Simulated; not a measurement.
Input file for the program: R-B3LYP/def2-TZVPPD on C2H2 (SMILES C#C) with ghost functions, monomers drawn apart or pushed together. Files ending in .json are basis or fitting sets from the Basis Set Exchange.

Input:
```yaml
crystal:
  periodic: [false, false, false]
  atoms:
    - {symbol: C, position_ang: [0.51859422, 0.27175526, -0.15663105]}
    - {symbol: C, position_ang: [-0.59238015, -0.14862288, -0.00710462]}
    - {symbol: H, position_ang: [1.50477007, 0.64605088, -0.28864041]}
    - {symbol: H, position_ang: [-1.57910562, -0.52088284, 0.12655946]}
basis:
  gaussian:
    orbitals: def2-TZVPPD.json
    ghost_atoms:
      - {symbol: S, position_ang: [0.15001860, 0.80784668, 3.50045359]}
      - {symbol: H, position_ang: [0.64021392, -0.42639918, 3.69717209]}
      - {symbol: H, position_ang: [0.05094979, 0.62115404, 2.17287405]}
hamiltonian:
  xc: {name: B3LYP}
scf: {lower_state_search: off}
```

The log:

```
WARN dft: RAYON_NUM_THREADS=1 ignored (pool sized by the plan → 1); use --threads N
Functional definition: B3LYP
these checks for a lower state are left out or cut short: stability, starts, cluster_reference, orbital_swaps, neighbouring_geometries, increment
integrals: 0.08 GiB planned
885 factors; their error is unknown
mean field: 0.75 GiB planned
mean field evaluation 1: about -2100.4826 eV, gradient 4.5e1 eV
mean field evaluation 2: about -2099.1429 eV, gradient 4.8e1 eV
mean field evaluation 4: about -2105.2356 eV, gradient 1.6e-1 eV
mean field evaluation 8: about -2105.2311 eV, gradient 3.4e-2 eV
mean field evaluation 16: about -2105.2311 eV, gradient 1.4e-5 eV
mean field -2105.23112823 eV, -77.3658169857 hartree, gradient 8.9e-7 eV, S^2 0.000000; 0 other end points of the search recorded, 0 dependent functions left out
reference -2105.23134020 eV, -77.3658247753 hartree; 7, 7 occupied and 186, 186 virtual orbitals, 885 factors
Total energy: -2105.23134020 eV, -77.3658247753 hartree
Checks for a lower state left out: stability, starts, cluster_reference, orbital_swaps, neighbouring_geometries, increment
```

Self-consistency was reached.

Cost: around 2.6 core-seconds (rough).
